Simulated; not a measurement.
We consider fcc Pt, described by PBE (plane waves, PAW).

A relaxed, unreconstructed slab of the (310) face has 20 atoms, two equal faces of 24.943 Å² each and an energy of -250454.4726 eV. A bulk cell of 10 atoms with the same orientation and in-plane k mesh has -125230.1839 eV. Energies are extrapolated to zero smearing.

Settings: plane-wave cutoff 500 eV, 14×10×1 k mesh (along the axes of the cell as run), Fermi–Dirac smearing 0.1 eV, scalar-relativistic PAW data made under PBE.

Worked out: γ = (E_slab − N E_bulk per atom)/2A = [-250454.4726 − 20 × (-125230.1839/10)]/(2 × 24.943) = 0.1182 eV/Å². With 16.022 J/m² per eV/Å² this is 1.89 J/m², or 2.95 eV per surface cell and face.
